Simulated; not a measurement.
# One shape, several levels: BOF (fluoro(oxo)borane)

Wanted: a comparison of 6 runs (CAM-B3LYP/STO-3G, PBE/STO-3G, r2SCAN/STO-3G, wB97M-V/STO-3G, CCSDTQ/STO-3G, CCSD(T)/STO-3G) of BOF (fluoro(oxo)borane). 

Program for the calculation: unnamed code.

53 further runs of the same task are left out: 4 that didn't finish, 49 set aside as unsound or not needed.

## (1) The molecule

BOF has 3 atoms, charge 0, and is taken as a singlet. SMILES: `O=BF`. The B2–O1 distance was set to 1.809 Å, away from the relaxed value.

Bond lengths: B2–F3 1.282 Å. A long bond or contact: O1–B2 1.809 Å.

## (2) A single-point energy at CAM-B3LYP/STO-3G (run 1)

Contents of in.yaml:

```yaml
crystal:
  periodic: [false, false, false]
  atoms:
    - {symbol: O, position_ang: [1.464514, -0.841858, 0.714907]}
    - {symbol: B, position_ang: [0.020300, -0.011600, 0.009900]}
    - {symbol: F, position_ang: [-1.003400, 0.576800, -0.489800]}
basis:
  gaussian: {orbitals: STO-3G}
hamiltonian: {xc: {name: CAM-B3LYP}}
accuracy: high
```

Command:

```console
dft run in.yaml --threads 1 --pin off --max-ram 2610MiB --events-out events.jsonl --progress --plain --runs-dir runs
```

Standard output:

```text
Warning: RAYON_NUM_THREADS=1 ignored (pool sized by the plan → 1); use --threads N
Functional definition: CAM-B3LYP
  name "CAM-B3LYP"
  parameter alpha = 0.19
  parameter beta = 0.46
  parameter omega = 0.33/bohr
  parameter ac = 0.81
  exchange = (1 - alpha - beta)*b88_x + beta*b88_x_sr(omega) + alpha*exact_x + beta*exact_x_lr(omega)
  correlation = (1 - ac)*vwn5_c + ac*lyp_c
238 factors; integrals over basis functions are off by at most 3.9e-8 eV
131 factors; integrals over basis functions are off by at most 6.9e-10 eV
mean field evaluation 1: about -5348.5745 eV, gradient 4.3e1 eV
mean field evaluation 2: about -5203.9644 eV, gradient 1.5e2 eV
mean field evaluation 4: about -5354.9328 eV, gradient 2.6e1 eV
mean field evaluation 8: about -5357.5077 eV, gradient 2.2e0 eV
mean field evaluation 16: about -5357.4763 eV, gradient 1.5e-3 eV
mean field -5357.47629792 eV, -196.8836225207 hartree, gradient 4.8e-8 eV, S^2 0.000000; 0 other end points of the search recorded, 0 dependent functions left out
reference -5357.47630729 eV, -196.8836228650 hartree; 11, 11 occupied and 4, 4 virtual orbitals, 238 factors
Total energy: -5357.47630729 eV, -196.8836228650 hartree
```

Wall time 0.5 s (1 thread of Intel Xeon Platinum 8488C (Sapphire Rapids), shared host).

## (3) A single-point energy at PBE/STO-3G (run 2)

Contents of in.yaml:

```yaml
crystal:
  periodic: [false, false, false]
  atoms:
    - symbol: O
      position_ang: [1.464514, -0.841858, 0.714907]
    - symbol: B
      position_ang: [0.020300, -0.011600, 0.009900]
    - symbol: F
      position_ang: [-1.003400, 0.576800, -0.489800]
basis:
  gaussian:
    orbitals: STO-3G
hamiltonian:
  xc: pbe
accuracy: high
```

Command:

```console
dft run in.yaml --threads 1 --pin off --max-ram 2610MiB --events-out events.jsonl --progress --plain --runs-dir runs
```

Standard output:

```text
Warning: RAYON_NUM_THREADS=1 ignored (pool sized by the plan → 1); use --threads N
Functional definition: PBE
  name "PBE"
  parameter kappa = 0.804
  parameter beta = 0.06672455060314922
  exchange = pbe_x(kappa = kappa, mu = beta*pi^2/3)
  correlation = pbe_c(beta = beta)
238 factors; integrals over basis functions are off by at most 3.9e-8 eV
mean field evaluation 1: about -5346.3236 eV, gradient 4.4e1 eV
mean field evaluation 2: about -5156.4739 eV, gradient 1.5e2 eV
mean field evaluation 4: about -5350.3341 eV, gradient 3.7e1 eV
mean field evaluation 8: about -5350.3729 eV, gradient 3.7e1 eV
mean field evaluation 16: about -5355.2023 eV, gradient 5.1e-9 eV
mean field -5355.20229720 eV, -196.8000545357 hartree, gradient 8.4e-9 eV, S^2 0.000000; 0 other end points of the search recorded, 0 dependent functions left out
reference -5355.20229843 eV, -196.8000545809 hartree; 11, 11 occupied and 4, 4 virtual orbitals, 238 factors
Total energy: -5355.20229843 eV, -196.8000545809 hartree
```

Wall time 0.48 s (1 thread of Intel Xeon Platinum 8488C (Sapphire Rapids), shared host).

## (4) A single-point energy at r2SCAN/STO-3G (run 3)

Contents of job.yaml:

```yaml
crystal:
  periodic: [false, false, false]
  atoms:
    - symbol: O
      position_ang: [1.464514, -0.841858, 0.714907]
    - symbol: B
      position_ang: [0.020300, -0.011600, 0.009900]
    - symbol: F
      position_ang: [-1.003400, 0.576800, -0.489800]
basis:
  gaussian: {orbitals: STO-3G}
hamiltonian: {xc: r2scan}
accuracy: high
```

Command:

```console
dft run job.yaml --threads 1 --pin off --max-ram 2610MiB --events-out events.jsonl --progress --plain --runs-dir runs
```

Standard output:

```text
Warning: RAYON_NUM_THREADS=1 ignored (pool sized by the plan → 1); use --threads N
Functional definition: r2SCAN
  name "r2SCAN"
  parameter k0 = 0.174
  parameter k1 = 0.065
  parameter a1 = 4.9479
  exchange = r2scan_x(k0 = k0, k1 = k1, a1 = a1)
  correlation = r2scan_c
238 factors; integrals over basis functions are off by at most 3.9e-8 eV
mean field evaluation 1: about -5350.1231 eV, gradient 4.3e1 eV
mean field evaluation 2: about -5170.3169 eV, gradient 1.4e2 eV
mean field evaluation 4: about -5351.0456 eV, gradient 4.1e1 eV
mean field evaluation 8: about -5350.9542 eV, gradient 4.1e1 eV
mean field evaluation 16: about -5358.7301 eV, gradient 3.3e-8 eV
mean field -5358.73013862 eV, -196.9297003164 hartree, gradient 1.4e-8 eV, S^2 0.000000; 0 other end points of the search recorded, 0 dependent functions left out
reference -5358.73013884 eV, -196.9297003245 hartree; 11, 11 occupied and 4, 4 virtual orbitals, 238 factors
Total energy: -5358.73013884 eV, -196.9297003245 hartree
```

Run time: 1.1 s. Hardware: 1 thread of Intel Xeon Platinum 8488C (Sapphire Rapids), shared host; peak memory 0.13 GiB.

Runs 4 to 5 aren't shown in full; the table further down has their settings and results.

## (5) A single-point energy at CCSD(T)/STO-3G (run 6)

Contents of input.yaml:

```yaml
crystal:
  periodic: [false, false, false]
  atoms:
    - {symbol: O, position_ang: [1.464514, -0.841858, 0.714907]}
    - {symbol: B, position_ang: [0.020300, -0.011600, 0.009900]}
    - {symbol: F, position_ang: [-1.003400, 0.576800, -0.489800]}
basis:
  gaussian:
    orbitals: STO-3G
correlation:
  method: ccsd_t
  frozen_orbitals: {B: 1, F: 1, O: 1}
accuracy: high
scf:
  omitted_lower_state_checks: [cluster_reference, increment]
```

Command:

```console
dft run input.yaml --threads 1 --pin off --max-ram 2610MiB --events-out events.jsonl --progress --plain --runs-dir runs
```

Standard output:

```text
Warning: RAYON_NUM_THREADS=1 ignored (pool sized by the plan → 1); use --threads N
[... 13 lines left out ...]
3 core orbitals not correlated: weight in the atoms' cores, before any rotation towards them, 1.000 or more for the frozen orbitals, at most 0.000 for the correlated occupied ones
[... 31 lines left out ...]
Total energy: -5341.10061182 eV, -196.2818271563 hartree
Checks for a lower state left out: cluster_reference, increment
```

Wall time 0.16 s (1 thread of Intel Xeon Platinum 8488C (Sapphire Rapids), shared host).

## (6) All runs side by side

| run | level | frozen core orbitals | energy (Eh) | wall time |
| --- | --- | --- | --- | --- |
| 1 | CAM-B3LYP/STO-3G | – | -196.883623 | 0.5 s |
| 2 | PBE/STO-3G | – | -196.800055 | 0.48 s |
| 3 | r2SCAN/STO-3G | – | -196.929700 | 1.1 s |
| 4 | wB97M-V/STO-3G | – | -196.982511 | 4.8 s |
| 5 | CCSDTQ/STO-3G | 3 | -196.287301 | 9.6 s |
| 6 | CCSD(T)/STO-3G | 3 | -196.281827 | 0.16 s |

## (7) Results

| quantity | value |
| --- | --- |
| run 6: total energy | -196.28183 Eh |
| run 6: correlation energy (3 core orbitals frozen) | -185.3 mEh |
| run 6: (T) correction | -21.98 mEh |
| run 6: T1 diagnostic | 0.095 |

**Reading.** Totals of different functionals can't be ranked against each other. In run 6 the T1 diagnostic is large, so a single reference may not serve. In runs 5, 6 the log says that unrestricted orbitals would lower the reference, so the values rest on an unstable closed-shell determinant (other closed-shell runs at this shape may share the fault). In runs 1, 2, 3, 4, 5, 6 the basis is minimal, so the values are rough. All runs together took 17 s, the longest 9.6 s.
